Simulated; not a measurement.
One group Y is varied and pulled off as a radical: adamantane-like cage (HSn)3(YSn)S6. Isolated molecules, 0 K electronic values unless said otherwise. Each species was relaxed from one start; no search for lower structures was made at this level. In the def2 sets, heavy atoms carry core potentials. Quantity: electronic energy of homolysis of the metal–ligand bond (relaxed doublet parts, no counterpoise, zero-point or spin–orbit term). Level 1: PBE-D3(BJ)/def2-SVP // PBE0-D3(BJ)/def2-SVP. Level 2: B3LYP-D3(BJ)/def2-SVP // PBE0-D3(BJ)/def2-SVP. B3LYP has the VWN-RPA correlation part, as in Gaussian. In def2-SVP the basis set superposition error makes bonds too strong.

```tsv
case	level 1 (kcal/mol)	level 2 (kcal/mol)
allyl: adamantane-like cage (HSn)3(allylSn)S6	50.4	49.3
benzyl: adamantane-like cage (HSn)3(benzylSn)S6	54.5	54.2
isopropyl: adamantane-like cage (HSn)3(isopropylSn)S6	60.8	60.5
n-butyl: adamantane-like cage (HSn)3(n-butylSn)S6	64.4	withheld
methyl: adamantane-like cage (HSn)3(methylSn)S6	68.1	66.3
vinyl: adamantane-like cage (HSn)3(vinylSn)S6	72.6	72.3
```

Question: Fit level 2 = a + b·x to the 5 complete rows by least squares, with x = level 1 in kcal/mol. Give a, b and the rms residual, and predict the withheld value.

Answer: Means of the 5 rows: x̄ = 61.28, ȳ = 60.52 kcal/mol. Σ(x − x̄)² = 339.23 and Σ(x − x̄)(y − ȳ) = 337.7, so b = 0.995 and a = ȳ − b·x̄ = -0.45 kcal/mol. The rms residual is 0.60 kcal/mol. At x = 64.4 the line gives 63.6 kcal/mol. The run for n-butyl: adamantane-like cage (HSn)3(n-butylSn)S6 gave 63.5 kcal/mol, so the line is off by 0.1 kcal/mol, within twice the rms residual.

Codes: unnamed code.
